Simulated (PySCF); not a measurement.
Molecule: SMILES c1cnncn1, C₃H₃N₃.

Mapped SMILES: `[cH:1]1[cH:2][n:3][n:4][cH:5][n:6]1`. Hydrogens are named by the atom that carries them.

Geometry PBE0-D3(BJ)/def2-SVP throughout; GIAO in PySCF 2.14, gas phase, one conformer, non-relativistic; equivalent atoms averaged; functional PBE0.

For orientation, 6-31G gives these absolute shieldings σ: C5 45.0, C2 50.2, C1 59.4, N3 -208.4, N4 -164.6, N6 -39.7, H(C5) 22.02, H(C2) 22.45, H(C1) 23.65 ppm.

A run gave: C5 41.0, C2 48.0, C1 53.5, N3 -181.4, N4 -136.8, N6 -28.7, H(C5) 22.05, H(C2) 22.67, H(C1) 23.65 ppm (absolute shieldings σ).

Q: Which basis set was used in that run?
A. 6-31G*
B. IGLO-III
C. pcSseg-1
D. pcSseg-2
E. def2-SVP

A: A. N3 tells them apart best: 6-31G* gives -181.4, pcSseg-1 gives -235.2, def2-SVP gives -204.4, IGLO-III gives -236.1, pcSseg-2 gives -241.6 ppm.

Run times: 6 timed runs behind this (inputs of 9 atoms) took 4.6 to 25 s of wall time each (median 11 s), on one thread of Arm Neoverse N1 or Intel Xeon 6975P-C (where recorded). Some hosts were shared with other jobs, which can slow a run.
